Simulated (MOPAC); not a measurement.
**C3H7F (1-fluoropropane) at 6 levels**

Aim: a comparison of 6 runs (PM3, PM6, PM6-D3H4, PM6-ORG, PM7, RM1) of C3H7F (1-fluoropropane). 

The calculation is run with MOPAC 23.2.5.

6 further runs of the same task are left out: 1 that didn't finish, 5 set aside as unsound or not needed.

## (1) The structure to begin with

The species is C3H7F (11 atoms), meant as a singlet with charge 0. As SMILES, `CCCF`. Geometry: relaxed at GFN2-xTB. This is one conformer, not always the lowest.

Bond lengths: C1–C2 1.523 Å, C2–C3 1.522 Å, C3–F4 1.375 Å, C1–H5 1.088 Å, C1–H6 1.086 Å, C1–H7 1.087 Å, C2–H8 1.091 Å, C2–H9 1.092 Å, C3–H10 1.095 Å, C3–H11 1.095 Å. Some angles: C1–C2–C3 110.9°, C2–C3–F4 110.5°, C1–C2–H8 110.1°, C1–C2–H9 110.1°, C3–C2–H8 108.8°, C3–C2–H9 108.8°, C2–C1–H5 110.6°, C2–C1–H6 110.2°, C2–C1–H7 110.7°, C2–C3–H10 111.5°.

## (2) Energy and forces at PM3 (run 1)

File job.mop:

```
DISP BONDS GRADIENTS 1SCF PM3 AUX(PRECISION=6) T=10M THREADS=1
C3H7F gradient

C     -0.936900 +1     0.897490 +1    -0.168420 +1
C     -0.071660 +1    -0.091940 +1     0.601310 +1
C      0.933380 +1    -0.767140 +1    -0.320470 +1
F      1.713370 +1    -1.652760 +1     0.385200 +1
H     -1.490020 +1     0.390520 +1    -0.955760 +1
H     -1.648730 +1     1.373180 +1     0.500460 +1
H     -0.322730 +1     1.670850 +1    -0.623750 +1
H     -0.697260 +1    -0.858300 +1     1.062300 +1
H      0.470090 +1     0.422970 +1     1.397140 +1
H      1.615810 +1    -0.039270 +1    -0.772450 +1
H      0.434650 +1    -1.345590 +1    -1.105550 +1
```

Run with:

```
mopac job.mop
```

job.out:

```text
MOPAC v23.2.5
PM3 CALCULATION RESULTS
[...]
           Empirical Formula: C3 H7 F  =    11 atoms
      MOLECULAR POINT GROUP   :   Cs
[...]
     SCF FIELD WAS ACHIEVED
[...]
                              SUM =        -64.83056 KCAL/MOL = FINAL HEAT OF FORMATION
          TOTAL ENERGY            =       -904.39761 EV
          ELECTRONIC ENERGY       =      -2625.07790 EV
          CORE-CORE REPULSION     =       1720.68030 EV
          COSMO AREA              =        104.17 SQUARE ANGSTROMS
          COSMO VOLUME            =         87.81 CUBIC ANGSTROMS
          GRADIENT NORM           =         46.70521          =       14.08215 PER ATOM
          IONIZATION POTENTIAL    =         11.905089 EV
          HOMO LUMO ENERGIES (EV) =        -11.905  2.764
          NO. OF FILLED LEVELS    =         13
          MOLECULAR WEIGHT        =         62.0867         POINT GROUP:  Cs
[...]
 DIPOLE           X         Y         Z       TOTAL
 POINT-CHG.    -0.878     0.940    -0.564     1.404
 HYBRID        -0.130     0.153    -0.141     0.245
 SUM           -1.007     1.092    -0.705     1.645
[...]
 * JOB ENDED NORMALLY *
[...]
```

Wall time 0.02 s (1 thread of Intel Xeon 6975P-C (Granite Rapids), shared host).

## (3) Energy and forces at PM6 (run 2)

File calc.mop:

```
PM6 1SCF BONDS GRADIENTS DISP AUX(PRECISION=6) THREADS=1
C3H7F, PM6

C     -0.936900 1     0.897490 1    -0.168420 1
C     -0.071660 1    -0.091940 1     0.601310 1
C      0.933380 1    -0.767140 1    -0.320470 1
F      1.713370 1    -1.652760 1     0.385200 1
H     -1.490020 1     0.390520 1    -0.955760 1
H     -1.648730 1     1.373180 1     0.500460 1
H     -0.322730 1     1.670850 1    -0.623750 1
H     -0.697260 1    -0.858300 1     1.062300 1
H      0.470090 1     0.422970 1     1.397140 1
H      1.615810 1    -0.039270 1    -0.772450 1
H      0.434650 1    -1.345590 1    -1.105550 1
```

Run with:

```
mopac calc.mop
```

calc.out:

```text
MOPAC v23.2.5
PM6 CALCULATION RESULTS
[...]
           Empirical Formula: C3 H7 F  =    11 atoms
      MOLECULAR POINT GROUP   :   Cs
[...]
     SCF FIELD WAS ACHIEVED
[...]
                              SUM =        -65.98975 KCAL/MOL = FINAL HEAT OF FORMATION
          TOTAL ENERGY            =       -934.21874 EV
          ELECTRONIC ENERGY       =      -2723.50484 EV
          CORE-CORE REPULSION     =       1789.28611 EV
          COSMO AREA              =        104.17 SQUARE ANGSTROMS
          COSMO VOLUME            =         87.81 CUBIC ANGSTROMS
          GRADIENT NORM           =         26.03590          =       7.85012 PER ATOM
          IONIZATION POTENTIAL    =         11.828864 EV
          HOMO LUMO ENERGIES (EV) =        -11.829  3.108
          NO. OF FILLED LEVELS    =         13
          MOLECULAR WEIGHT        =         62.0867         POINT GROUP:  Cs
[...]
 DIPOLE           X         Y         Z       TOTAL
 POINT-CHG.    -1.259     1.362    -0.869     2.048
 HYBRID         0.107    -0.116     0.075     0.174
 SUM           -1.152     1.246    -0.793     1.874
[...]
 * JOB ENDED NORMALLY *
[...]
```

Run time: 0.02 s. Hardware: 1 thread of Intel Xeon 6975P-C (Granite Rapids), shared host.

Runs 3 to 5 aren't shown in full; the table further down has their settings and results.

## (4) Energy and gradient at RM1 (run 6)

File job.mop:

```
RM1 GRADIENTS 1SCF DISP BONDS AUX(PRECISION=6) T=10M THREADS=1
RM1 gradient

C     -0.936900 1     0.897490 1    -0.168420 1
C     -0.071660 1    -0.091940 1     0.601310 1
C      0.933380 1    -0.767140 1    -0.320470 1
F      1.713370 1    -1.652760 1     0.385200 1
H     -1.490020 1     0.390520 1    -0.955760 1
H     -1.648730 1     1.373180 1     0.500460 1
H     -0.322730 1     1.670850 1    -0.623750 1
H     -0.697260 1    -0.858300 1     1.062300 1
H      0.470090 1     0.422970 1     1.397140 1
H      1.615810 1    -0.039270 1    -0.772450 1
H      0.434650 1    -1.345590 1    -1.105550 1
```

Run with:

```
mopac job.mop
```

job.out:

```text
MOPAC v23.2.5
RM1 CALCULATION RESULTS
[...]
           Empirical Formula: C3 H7 F  =    11 atoms
      MOLECULAR POINT GROUP   :   Cs
[...]
     SCF FIELD WAS ACHIEVED
[...]
                              SUM =        -62.73918 KCAL/MOL = FINAL HEAT OF FORMATION
          TOTAL ENERGY            =       -963.50922 EV
          ELECTRONIC ENERGY       =      -2759.10212 EV
          CORE-CORE REPULSION     =       1795.59290 EV
          COSMO AREA              =        104.17 SQUARE ANGSTROMS
          COSMO VOLUME            =         87.81 CUBIC ANGSTROMS
          GRADIENT NORM           =         61.99870          =       18.69331 PER ATOM
          IONIZATION POTENTIAL    =         11.613846 EV
          HOMO LUMO ENERGIES (EV) =        -11.614  3.756
          NO. OF FILLED LEVELS    =         13
          MOLECULAR WEIGHT        =         62.0867         POINT GROUP:  Cs
[...]
 DIPOLE           X         Y         Z       TOTAL
 POINT-CHG.    -1.202     1.303    -0.838     1.961
 HYBRID         0.047    -0.052     0.037     0.079
 SUM           -1.156     1.251    -0.801     1.882
[...]
 * JOB ENDED NORMALLY *
[...]
```

It took 0.02 s on 1 thread of Intel Xeon 6975P-C (Granite Rapids), shared host.

## (5) All runs side by side

```csv
run,level,heat of formation (kcal/mol),dipole moment (D),HOMO energy (eV),LUMO energy (eV),wall time
1,PM3,-64.83,1.64,-11.90,2.76,0.02 s
2,PM6,-65.99,1.87,-11.83,3.11,0.02 s
3,PM6-D3H4,-56.66,1.87,-11.83,3.11,0.04 s
4,PM6-ORG,-72.57,1.93,-12.36,2.24,0.04 s
5,PM7,-63.07,2.00,-11.85,3.02,0.02 s
6,RM1,-62.74,1.88,-11.61,3.76,0.02 s
```

## (6) Summary of results

| quantity | value |
| --- | --- |
| run 6: total energy | -35.40831 Eh |
| run 6: dipole moment | 1.88 D |
| run 6: HOMO energy | -11.61 eV |
| run 6: LUMO energy | 3.76 eV |
| run 6: HOMO–LUMO gap | 15.37 eV |
| run 6: heat of formation at this unrelaxed shape | -62.7 kcal/mol |
| run 6: largest force on an atom | 1.749 eV/Å |

What this shows: The dipole moment (its size) runs from 1.64 D (PM3) to 2.00 D (PM7). The HOMO–LUMO gap runs from 14.59 eV (PM6-ORG) to 15.37 eV (RM1). Force-field and semi-empirical energies have zeros of their own, so their totals don't compare. All runs together took 0.16 s, the longest 0.04 s.
